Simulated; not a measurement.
**Rock-salt HfN: surface energy of the (110) face (lowest termination tried) by level of theory**

No measured value is used here.

| level (code) | value (J/m²) |
|---|---|
| PBE | 2.63 |
| PBEsol | 2.99 |
| r²SCAN | 2.86 |

Density-functional levels without +SOC have no spin–orbit coupling. Computed faces are unreconstructed. Each level is taken at its own relaxed cell. The program's density-functional and Hartree–Fock values are scalar-relativistic unless marked +SOC, with PAW data made under PBE.

The program is an electronic-structure code.
